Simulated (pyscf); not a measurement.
Structures and frequencies: ωB97X-D3(BJ)/def2-SVP in PySCF.

Problem. F–W(=S)(=S)–Cl (SMILES [F][W](=[S])(=[S])[Cl]) + HF (SMILES F) → F–W(F)(=S)=S (SMILES [F][W]([F])(=[S])=[S]) + HCl (SMILES Cl)
Surface: singlet. Broken: Cl–W, F–H. Formed: F–W, Cl–H. Give ΔE‡ from ωB97M-D3(BJ)/def2-TZVP, relative to the separated reactants.

Solution. ΔE‡ = 11.0 kcal/mol. Zero-point energy shifts the barrier by -0.7 kcal/mol. It is a four-centre exchange, with an imaginary mode of 561i cm⁻¹. On the product side the descent ends in an adduct with a Cl–W contact, 1.4 kcal/mol under the separated species and 7.3 kcal/mol under the saddle at ωB97X-D3(BJ)/def2-TZVP. What is counted as broken (Cl–W) persists as a longer contact in the product adduct; parting that adduct is a step of its own. This is the saddle that the search found; another between the same sides may lie lower. Elements past Kr carry the def2 core potentials, without spin-orbit coupling.
